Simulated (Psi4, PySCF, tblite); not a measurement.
Two rigid molecules brought together: CH4 ··· Br2 (SMILES C and BrBr). Monomers: optimised at B3LYP-D3(BJ) (def2-TZVP), held rigid. Orientation: a random orientation, not optimised. R is the distance of the centres of mass, along which the second monomer moves.

Geometry at R = 4.20 Å (first 5 atoms: monomer A):
```
7

C      0.0000     0.0000     0.0000
H     -0.2599     0.8724     0.5979
H      0.8874     0.2175    -0.5928
H      0.2009    -0.8443     0.6580
H     -0.8284    -0.2456    -0.6631
Br     0.9058     0.8454    -3.7693
Br     1.5235    -1.3325    -4.2570
```

Computed with: GFN2-xTB (tblite); RHF/STO-3G = restricted Hartree-Fock/STO-3G, no counterpoise correction run with PySCF 2.14.0; RHF/6-31G* = restricted Hartree-Fock/6-31G*, spherical d, no counterpoise correction in PySCF; SAPT0/jun-cc-pVDZ, frozen core (Psi4).

Interaction energies in kcal/mol; the last columns give the difference from SAPT0:

| R / Å | GFN2-xTB | RHF/STO-3G | RHF/6-31G* | SAPT0/jun-cc-pVDZ | GFN2-xTB − SAPT0/jun-cc-pVDZ | RHF/STO-3G − SAPT0/jun-cc-pVDZ | RHF/6-31G* − SAPT0/jun-cc-pVDZ |
|---|---|---|---|---|---|---|---|
| 3.58 | 0.75 | 2.57 | 4.31 | 2.35 | -1.60 | 0.22 | 1.96 |
| 3.81 | -0.28 | 0.99 | 2.13 | 0.85 | -1.13 | 0.14 | 1.28 |
| 3.97 | -0.55 | 0.47 | 1.28 | 0.32 | -0.87 | 0.16 | 0.96 |
| 4.20 | -0.65 | 0.15 | 0.59 | -0.05 | -0.60 | 0.19 | 0.64 |
| 4.39 | -0.62 | 0.05 | 0.30 | -0.16 | -0.45 | 0.21 | 0.47 |
| 4.56 | -0.56 | 0.01 | 0.16 | -0.20 | -0.36 | 0.21 | 0.35 |
| 4.94 | -0.40 | 0.00 | 0.02 | -0.18 | -0.22 | 0.18 | 0.20 |
| 5.17 | -0.32 | 0.00 | 0.00 | -0.15 | -0.17 | 0.15 | 0.15 |
| 5.68 | -0.19 | 0.00 | -0.01 | -0.10 | -0.09 | 0.10 | 0.09 |
| 6.37 | -0.09 | 0.00 | 0.00 | -0.05 | -0.04 | 0.05 | 0.05 |
| 7.44 | -0.03 | 0.00 | 0.00 | -0.02 | -0.01 | 0.02 | 0.02 |
| 8.66 | -0.01 | 0.00 | 0.00 | -0.01 | 0.00 | 0.01 | 0.01 |

GFN2-xTB is furthest from SAPT0/jun-cc-pVDZ at 3.58 (-1.60 kcal/mol, below); its mean absolute difference over the points is 0.46 kcal/mol.

RHF/STO-3G is furthest from SAPT0/jun-cc-pVDZ at 3.58 (0.22 kcal/mol, above); its mean absolute difference over the points is 0.14 kcal/mol.

RHF/6-31G* is furthest from SAPT0/jun-cc-pVDZ at 3.58 (1.96 kcal/mol, above); its mean absolute difference over the points is 0.51 kcal/mol.
